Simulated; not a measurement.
Ligand exchange: C3H6O + BH2(NH2) → C3H7NO + BH3

Species: C3H6O (propylene oxide) `CC1CO1`, singlet; BH2(NH2), singlet; C3H7NO `NCC1CO1`, singlet; BH3 (borane) `B`, singlet. The partners trade H for NH2: C–H and B–NH2 bonds give way to C–NH2 and B–H.

Shapes, held fixed at every level: PBE0-D4/def2-TZVP. Flexible molecules stand in one conformer, not always the lowest. Programs: an electronic-structure code. Electronic energies: no zero-point or thermal term.

Q: Estimate ΔE of this reaction.

A: The highest level, CCSD(T)/CBS estimate, gives ΔE = +228.7 kJ/mol; the levels span +225.7 to +237.4. The column of differences is taken from that level and isn't an error. No measured value is set beside it here. The CBS estimate extrapolates MP2 from def2-TZVPP and def2-QZVPP and adds CCSD(T) − MP2 in the triple-zeta set, cores frozen. Core time is wall time times threads, on shared x86 and Arm servers, and rough.

| level | kind | ΔE (kJ/mol) | less CCSD(T)/CBS estimate | core time (sum over the molecules) |
| --- | --- | --- | --- | --- |
| PBE-D4/def2-TZVPP | GGA | +237.1 | +8.4 | 72 s |
| r2SCAN-D4/def2-TZVPP | meta-GGA | +237.4 | +8.7 | 100 s |
| PBE0-D4/def2-TZVPP | global hybrid | +233.5 | +4.8 | 53 s |
| wB97M-V/def2-TZVPP | range-separated hybrid | +232.3 | +3.6 | 2.1 min |
| wB97X-V/def2-TZVPP | range-separated hybrid | +225.7 | -3.0 | 1.8 min |
| MP2/def2-TZVPP | perturbation theory | +231.3 | +2.6 | – |
| CCSD/def2-TZVPP | coupled cluster or CI | +226.2 | -2.5 | – |
| CCSD(T)/CBS estimate | coupled cluster or CI | +228.7 | 0.0 | 25 min |

Time and hardware: 27 of the runs behind this (inputs of 4 to 12 atoms) needed 0.45 s to 3.2 min of wall time each (median 2.1 s), on 2 to 4 threads of AMD EPYC 9R45 (where recorded). Among them: PBE0-D4/def2-TZVPP single point (4 runs), 0.45 to 4.4 s each; CCSD(T)/def2-TZVPP single point (4 runs), 0.85 s to 2.3 min each. The times give a sense of scale, and aren't a controlled comparison. Some hosts were shared, and the program was a development build.
